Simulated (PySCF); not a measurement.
Ligands exchanged one at a time, C NH2-H. All species are isolated molecules in the gas phase. One relaxed conformer stands for each flexible species; it need not be the lowest. Strings in code marks are SMILES.

These are PySCF with PBE-D3(BJ)/def2-TZVP // r2SCAN-D4/def2-TZVP values and carry that method's errors. Delta-SCF ions had no search for a lower state. 

```
species                           HOMO (eV)  vertical ionisation energy (Delta-SCF) (eV)
--------------------------------  ---------  -------------------------------------------
2 of 4 NH2 replaced by H (`NCN`)      -5.27                                         8.78
3 of 4 NH2 replaced by H              -5.30                                         9.50
4 of 4 NH2 replaced by H (`C`)        -9.44                                        13.95
```
